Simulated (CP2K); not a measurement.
# PM3 run of CH4FSi (SMILES [CH2][SiH2]F)

What is the vertical doublet–quartet gap of CH4FSi at PM3? 

The results are computed with CP2K 2026.2.

2 further runs of the same task are left out: 1 that didn't finish, 1 set aside as unsound or not needed.

## Step 1: Starting point

The species is CH4FSi (7 atoms), meant as a doublet with charge 0. SMILES: `[CH2][SiH2]F`. The shape is that of a PBE0-D4/def2-TZVP optimisation. This is one conformer, not always the lowest.

Bond lengths: C1–Si2 1.828 Å, Si2–F3 1.601 Å, C1–H4 1.085 Å, C1–H5 1.086 Å, Si2–H6 1.486 Å, Si2–H7 1.486 Å. Angles: C1–Si2–F3 109.0°, C1–Si2–H6 111.6°, C1–Si2–H7 111.7°, F3–Si2–H6 107.8°, F3–Si2–H7 107.6°, Si2–C1–H4 122.6°, Si2–C1–H5 122.3°, H6–Si2–H7 109.0°, H4–C1–H5 115.1°.

## Step 2: A single-point energy at PM3

File molecule.xyz:

```xyz
7

C     -0.871900     0.281100    -0.615800
Si     0.588600    -0.157300     0.392500
F      0.652600    -1.749500     0.550500
H     -1.536000    -0.466000    -1.038500
H     -1.136000     1.310700    -0.837900
H      0.509900     0.430600     1.755300
H      1.854000     0.282500    -0.251700
```

File mol.inp:

```
&GLOBAL
  PROJECT mol
  RUN_TYPE ENERGY
  PRINT_LEVEL MEDIUM
&END

&FORCE_EVAL
  METHOD QUICKSTEP
  &DFT
    CHARGE 0
    MULTIPLICITY 2
    LSD T
    &QS
      METHOD PM3
      EPS_DEFAULT 1.0E-10
      &SE
        &COULOMB
          CUTOFF [angstrom] 50
          RC_RANGE [angstrom] 0
        &END
        &EXCHANGE
          CUTOFF [angstrom] 50
          RC_RANGE [angstrom] 0
        &END
      &END
    &END
    # isolated system
    &POISSON
      PERIODIC NONE
      POISSON_SOLVER ANALYTIC
    &END
    &SCF
      SCF_GUESS ATOMIC
      EPS_SCF 1.0E-07
      MAX_SCF 50
      &OT ON
        MINIMIZER DIIS
        PRECONDITIONER FULL_ALL
      &END
      &OUTER_SCF
        EPS_SCF 1.0E-07
        MAX_SCF 10
      &END
    &END
    &PRINT
      &MOMENTS
        PERIODIC F
        REFERENCE COM
        MAX_MOMENT 1
      &END
      &MO_CUBES
        NLUMO 5
        NHOMO -1
        WRITE_CUBE F
      &END
      &HIRSHFELD OFF
      &END
    &END
  &END
  &SUBSYS
    # box in angstrom
    &CELL
      ABC [angstrom] 15.4 15.1 14.8
      PERIODIC NONE
    &END
    &TOPOLOGY
      COORD_FILE_NAME molecule.xyz
      COORD_FILE_FORMAT XYZ
      &CENTER_COORDINATES
      &END
    &END
  &END
&END
```

Command:

```bash
$ OMP_NUM_THREADS=1 cp2k.psmp -i mol.inp > mol.out 2>&1
```

The program printed:

```text
CP2K| version string:                                       CP2K version 2026.2
[...]
 GLOBAL| Method name                                                        CP2K
[...]
 GLOBAL| Run type                                                         ENERGY
[...]
                             - Atoms:                                          7
[...]
                             - Spherical basis functions:                     16
[...]
 Number of electrons:                                                         10
[...]
     1 OT DIIS     0.15E+00    0.0     0.18905021       -22.8972835501 -2.29E+01
[...]
    11 OT DIIS     0.15E+00    0.0     0.00000004       -25.4825514826 -2.63E-12
  *** SCF run converged in    11 steps ***
  Core-core repulsion energy [eV]:                            739.54674401470538
  Core Hamiltonian energy [eV]:                             -1139.00995869895974
  Two-electron integral energy [eV]:                         -587.90455070613132
  Electronic energy [eV]:                                   -1432.96223405202522
  Total energy [eV]:                                         -693.41549003731996
  Atomic reference energy [eV]:                               690.79588345691843
  Heat of formation [kcal/mol]:                               -60.40956763434608
[...]
 SE_DIPOLE| Moment [Debye]          0.13584179      -1.26812555       0.18927388
 SE_DIPOLE| Derivative [a.u.]       0.00000000       0.00000000       0.00000000
 *** WARNING in qs_scf_post_se.F:140 :: Printing of MO cube files not ***
 *** implemented for Semi-Empirical method.                           ***
 ENERGY| Total FORCE_EVAL ( QS ) energy [hartree]            -25.482551482593887
[...]
```

It took 1.2 s on 1 thread of Arm Neoverse V1, shared host.

## Step 3: The quartet at the same level

molecule.xyz is that of step 2.

File molecule.inp:

```
&FORCE_EVAL
 METHOD QS
 &DFT
  MULTIPLICITY 4
  SPIN_POLARIZED T
  &QS
   METHOD PM3
   EPS_DEFAULT 1.0E-10
   &SE
    &COULOMB
     CUTOFF [angstrom] 50
     RC_RANGE [angstrom] 0
    &END COULOMB
    &EXCHANGE
     CUTOFF [angstrom] 50
     RC_RANGE [angstrom] 0
    &END EXCHANGE
   &END SE
  &END QS
  # no periodic images
  &POISSON
   PERIODIC NONE
   POISSON_SOLVER ANALYTIC
  &END POISSON
  &SCF
   SCF_GUESS ATOMIC
   EPS_SCF 1.0E-07
   MAX_SCF 50
   &OT
    MINIMIZER DIIS
    PRECONDITIONER FULL_ALL
   &END OT
   &OUTER_SCF
    EPS_SCF 1.0E-07
    MAX_SCF 10
   &END OUTER_SCF
  &END SCF
  # extra output
  &PRINT
   &MOMENTS
    PERIODIC F
    REFERENCE COM
    MAX_MOMENT 1
   &END MOMENTS
   &MO_CUBES
    NLUMO 5
    NHOMO -1
    WRITE_CUBE F
   &END MO_CUBES
   &HIRSHFELD OFF
   &END HIRSHFELD
  &END PRINT
 &END DFT
 &SUBSYS
  &CELL
   ABC 15.4 15.1 14.8
   PERIODIC NONE
  &END CELL
  &TOPOLOGY
   COORD_FILE_NAME molecule.xyz
   COORD_FILE_FORMAT XYZ
   &CENTER_COORDINATES
   &END CENTER_COORDINATES
  &END TOPOLOGY
 &END SUBSYS
&END FORCE_EVAL

&GLOBAL
 PROJECT_NAME molecule
 RUN_TYPE ENERGY
 PRINT_LEVEL MEDIUM
&END GLOBAL
```

Command:

```bash
$ OMP_NUM_THREADS=1 cp2k.psmp -i molecule.inp -o molecule.out
```

The program printed:

```text
CP2K| version string:                                       CP2K version 2026.2
[...]
 GLOBAL| Method name                                                        CP2K
[...]
 GLOBAL| Run type                                                         ENERGY
[...]
                             - Atoms:                                          7
[...]
                             - Spherical basis functions:                     16
[...]
 Number of electrons:                                                         11
[...]
     1 OT DIIS     0.15E+00    0.0     0.19657555       -22.8384084424 -2.28E+01
[...]
     7 OT DIIS     0.15E+00    0.0     0.00000009       -25.3207814232 -3.98E-12
  *** SCF run converged in     7 steps ***
  Core-core repulsion energy [eV]:                            739.54674401470538
  Core Hamiltonian energy [eV]:                             -1133.23656407203362
  Two-electron integral energy [eV]:                         -590.64736559322478
  Electronic energy [eV]:                                   -1428.56024686864612
  Total energy [eV]:                                         -689.01350285394062
  Atomic reference energy [eV]:                               690.79588345691843
  Heat of formation [kcal/mol]:                                41.10267640617742
[...]
 SE_DIPOLE| Moment [Debye]          0.61516899      -0.56814673      -0.00117515
 SE_DIPOLE| Derivative [a.u.]       0.00000000       0.00000000       0.00000000
 *** WARNING in qs_scf_post_se.F:140 :: Printing of MO cube files not ***
 *** implemented for Semi-Empirical method.                           ***
 ENERGY| Total FORCE_EVAL ( QS ) energy [hartree]            -25.320781423173745
[...]
```

Wall time 1.1 s (1 thread of Arm Neoverse V1, shared host).

## Step 4: Summary of results

At PM3:

```
                                        quantity           value
                           doublet: total energy    -25.48255 Eh
                          doublet: dipole moment          1.29 D
                      doublet: heat of formation  -60.4 kcal/mol
                           quartet: total energy    -25.32078 Eh
                          quartet: dipole moment          0.84 D
                      quartet: heat of formation   41.1 kcal/mol
vertical energy of the quartet above the doublet        4.402 eV
```

In words: At this shape the quartet lies 4.40 eV (425 kJ/mol) above the doublet.
